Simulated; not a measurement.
System: H3Si2OCl2, charge 0, multiplicity 2. SMILES: [SiH](Cl)(O[SiH2])Cl
Coordinates optimised at B3LYP-D3(BJ)/def2-TZVP:
```
O
Si 1 1.6140
Si 1 1.6559 2 146.96
H 2 1.4622 1 109.82 3 -177.97
H 3 1.4852 1 106.75 2 169.22
H 3 1.4875 5 111.07 1 118.86
Cl 2 2.0493 4 109.37 1 -120.62
Cl 2 2.0494 4 109.28 1 120.58
```
Charge 0, spin multiplicity 2.

Wanted: enthalpy of formation at 298 K, in kcal/mol. Conventions: open shells spin-unrestricted; dispersion terms only where a functional's name holds one; non-relativistic; no spin-orbit coupling; frozen cores in correlated levels; 6-311+G** with 5d, 6d on Na to Ar. CBS marks a two-point X^-3 extrapolation of the correlation energy; Hartree-Fock from the larger set. Ab initio and DFT rows: single points at B3LYP-D3(BJ) geometries, with unscaled harmonic terms from B3LYP/6-31G* at its own minima, enthalpies of formation by atomisation with measured atoms.

| species | coefficient | E at B3LYP/6-311+G**, Eh | E at PBE0/def2-TZVPD, Eh | H(298 K) - E, kcal/mol |
|---|---|---|---|---|
| [SiH2]O[SiH](Cl)Cl | +1 | -1576.67572 | -1576.01341 | 26.28 |
| Cl atom | -2 | -460.16762 | -459.99797 | - |
| H atom | -3 | -0.50216 | -0.50104 | - |
| O atom | -1 | -75.08988 | -75.01925 | - |
| Si atom | -2 | -289.39468 | -289.24952 | - |

The atoms take no thermal term, since their enthalpies of formation at 0 K are used: the result is the sum of coefficient times E, plus the molecule's thermal term, plus number times (enthalpy of formation minus H(298) - H(0)) over the atoms. Measured values of the atoms (G2/97 table in ASE), kcal/mol:

```tsv
atom	number	enthalpy of formation of the gas at 0 K	H(298) - H(0) of the element's standard state
Cl	2	28.59	1.10
H	3	51.63	1.01
O	1	58.99	1.04
Si	2	106.60	0.76
```

Coupled cluster is a level with limits of its own, used here on species with T1 under 0.025 (0.045 for open shells) and stable references: CCSD(T)/CBS(cc-pV(T+d)Z,cc-pV(Q+d)Z). Value to compare with, CCSD(T)/CBS(cc-pV(T+d)Z,cc-pV(Q+d)Z): -138.6 kcal/mol. 1 Eh = 627.5095 kcal/mol.

Question: Compute it at each level from the table, and compare with CCSD(T)/CBS(cc-pV(T+d)Z,cc-pV(Q+d)Z).

Answer: 
- B3LYP/6-311+G**: the sum of coefficient times E is -0.95476 Eh, or -599.12 kcal/mol; the thermal terms add 26.28; the atoms' measured terms add 476.47. Result: -96.4 kcal/mol. Its difference against CCSD(T)/CBS(cc-pV(T+d)Z,cc-pV(Q+d)Z) is 42.2 kcal/mol.
- PBE0/def2-TZVPD: the sum of coefficient times E is -0.99606 Eh, or -625.04 kcal/mol; the thermal terms add 26.28; the atoms' measured terms add 476.47. Result: -122.3 kcal/mol. Its difference against CCSD(T)/CBS(cc-pV(T+d)Z,cc-pV(Q+d)Z) is 16.3 kcal/mol.
